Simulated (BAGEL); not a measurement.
# PH2F (phosphinous fluoride(8ci,9ci)) at B3LYP/6-31G(d) (density fitting with qzvpp-jkfit, spherical functions)

What is the energy change on altering one bond length of PH2F (phosphinous fluoride(8ci,9ci)) at B3LYP/6-31G* (density fitting with qzvpp-jkfit, spherical functions)? 

The calculation is run with BAGEL 1.2.2.

2 further runs of the same task are left out: 2 set aside as unsound or not needed. Runs told in other sessions of the task aren't counted.

## 1. Starting point

The species is PH2F (4 atoms), meant as a singlet with charge 0. SMILES: `FP`. The shape is that of a GFN2-xTB optimisation.

Bond lengths: F1–P2 1.632 Å, P2–H3 1.406 Å, P2–H4 1.406 Å. Angles: F1–P2–H3 93.5°, F1–P2–H4 93.5°, H3–P2–H4 91.6°.

## 2. A single-point energy at B3LYP/6-31G(d) (density fitting with qzvpp-jkfit, spherical functions)

The input, dft.json:

```json
{ "bagel": [

{
  "title": "molecule",
  "basis": "6-31gs.json",
  "df_basis": "qzvpp-jkfit",
  "angstrom": "true",
  "geometry": [
    { "atom": "F", "xyz": [    1.160540,    0.668850,   -0.222660 ] },
    { "atom": "P", "xyz": [   -0.072030,   -0.369080,   -0.479670 ] },
    { "atom": "H", "xyz": [   -1.053910,    0.574260,   -0.129560 ] },
    { "atom": "H", "xyz": [   -0.034600,   -0.874030,    0.831900 ] }
  ]
},
{ "title": "ks", "xc_func": "b3lyp" },
{ "title": "print", "file": "orbitals.molden", "orbitals": "true" }

]}
```

The basis set 6-31G* is read from a file made from the Basis Set Exchange's data (not shown).

On the command line:

```console
$ BAGEL_NUM_THREADS=1 BAGEL dft.json > dft.out
```

What it wrote:

```text
* using 1 threads per process

  ===============================================================
  ===============================================================

  *** Geometry ***

  { "atom" : "F", "xyz" : [      2.193103,      1.263943,     -0.420766 ] },
  { "atom" : "P", "xyz" : [     -0.136117,     -0.697460,     -0.906445 ] },
  { "atom" : "H", "xyz" : [     -1.991601,      1.085194,     -0.244833 ] },
  { "atom" : "H", "xyz" : [     -0.065385,     -1.651677,      1.572063 ] },

  Number of auxiliary basis functions:      241

  Since a DF basis is specified, we compute 2- and 3-index integrals:
    o Being stored without compression. Storage requirement is 0.002 GB

  Number of basis functions:       36
  Number of electrons      :       26

    * METHOD: MOLECULE                             0.04

  *** Kohn-Sham DFT ***

    * Removing 5040 points whose weight is below 1.00e-10
    * Grid points: 54584

  === Nuclear Repulsion ===
    59.6290175423

       - DIIS with orbital gradients will be used.

  === KS iteration (b3lyp / 6-31gs.json) ===
      0       -430.45491750          0.19689198           0.08
      1       -420.39374461          0.20919071           0.06
      2       -422.96717414          0.17138839           0.05
      3       -441.53286273          0.08583050           0.05
      4       -442.23117519          0.03769684           0.05
      5       -442.36627458          0.01121467           0.05
      6       -442.37746072          0.00678417           0.05
      7       -442.38188260          0.00076647           0.05
      8       -442.38196326          0.00015328           0.05
      9       -442.38196641          0.00002880           0.05
     10       -442.38196651          0.00000419           0.05
     11       -442.38196651          0.00000041           0.05
     12       -442.38196652          0.00000011           0.05
     13       -442.38196652          0.00000002           0.05
     14       -442.38196652          0.00000002           0.05
     15       -442.38196652          0.00000000           0.05
    * SCF iteration converged.

    * Permanent dipole moment:
           (    0.530342,     0.272535,    -0.151619) a.u.

    * METHOD: KS                                   1.01

    * METHOD: PRINT                                0.00

  ===============================================================
```

Wall time 1.2 s (1 thread of Arm Neoverse V1, shared host).

## 3. The distorted shape, same level

The input, input.json:

```json
{ "bagel": [

{
  "title": "molecule",
  "basis": "6-31gs.json",
  "df_basis": "qzvpp-jkfit",
  "angstrom": "true",
  "geometry": [
    { "atom": "F", "xyz": [       1.149311,       0.820340,      -0.616143 ] },
    { "atom": "P", "xyz": [      -0.083259,      -0.217590,      -0.873153 ] },
    { "atom": "H", "xyz": [      -1.065139,       0.725750,      -0.523043 ] },
    { "atom": "H", "xyz": [      -0.034600,      -0.874030,       0.831900 ] }
  ]
},

{ "title": "ks", "xc_func": "b3lyp" },

{ "title": "print", "file": "orbitals.molden", "orbitals": "true" }

]}
```

The basis set 6-31G* is read from a file made from the Basis Set Exchange's data (not shown).

On the command line:

```console
$ BAGEL_NUM_THREADS=1 BAGEL input.json > input.out
```

What it wrote:

```text
* using 1 threads per process

  ===============================================================
  ===============================================================

  *** Geometry ***

  { "atom" : "F", "xyz" : [      2.171883,      1.550218,     -1.164342 ] },
  { "atom" : "P", "xyz" : [     -0.157337,     -0.411186,     -1.650020 ] },
  { "atom" : "H", "xyz" : [     -2.012821,      1.371469,     -0.988408 ] },
  { "atom" : "H", "xyz" : [     -0.065385,     -1.651677,      1.572063 ] },

  Number of auxiliary basis functions:      241

  Since a DF basis is specified, we compute 2- and 3-index integrals:
    o Being stored without compression. Storage requirement is 0.002 GB

  Number of basis functions:       36
  Number of electrons      :       26

    * METHOD: MOLECULE                             0.05

  *** Kohn-Sham DFT ***

    * Removing 4661 points whose weight is below 1.00e-10
    * Grid points: 54963

  === Nuclear Repulsion ===
    58.0301776212

       - DIIS with orbital gradients will be used.

  === KS iteration (b3lyp / 6-31gs.json) ===
      0       -430.37620427          0.19383094           0.08
      1       -420.02360590          0.21045997           0.06
      2       -423.10845365          0.16916824           0.05
      3       -441.24454307          0.09909523           0.05
      4       -442.20722074          0.03601138           0.05
      5       -442.33946557          0.00944449           0.05
      6       -442.34526704          0.00704087           0.05
      7       -442.35099208          0.00065195           0.05
      8       -442.35103166          0.00017298           0.05
      9       -442.35103593          0.00002959           0.05
     10       -442.35103604          0.00000957           0.05
     11       -442.35103605          0.00000120           0.05
     12       -442.35103605          0.00000029           0.05
     13       -442.35103605          0.00000003           0.05
     14       -442.35103605          0.00000001           0.05
     15       -442.35103605          0.00000000           0.05
    * SCF iteration converged.

    * Permanent dipole moment:
           (    0.531922,     0.125905,     0.130846) a.u.

    * METHOD: KS                                   1.02

    * METHOD: PRINT                                0.00

  ===============================================================
```

It took 1.2 s on 1 thread of Arm Neoverse V1, shared host.

## 4. Summary of results

Level: B3LYP/6-31G* (density fitting with qzvpp-jkfit, spherical functions).

| quantity | value |
| --- | --- |
| first shape: total energy | -442.38197 Eh |
| first shape: dipole moment | 1.56 D |
| first shape: HOMO energy | -7.53 eV |
| first shape: LUMO energy | -0.72 eV |
| first shape: HOMO–LUMO gap | 6.80 eV |
| distorted shape: total energy | -442.35104 Eh |
| distorted shape: dipole moment | 1.43 D |
| distorted shape: HOMO energy | -7.64 eV |
| distorted shape: LUMO energy | -1.20 eV |
| distorted shape: HOMO–LUMO gap | 6.43 eV |
| energy change with the P2–H4 bond stretched from 1.406 to 1.828 Å | 0.842 eV |

**Reading.** With the P2–H4 bond stretched from 1.406 to 1.828 Å the energy rises by 0.84 eV (81.2 kJ/mol). The first shape isn't relaxed at this level, so the change isn't measured from a minimum.
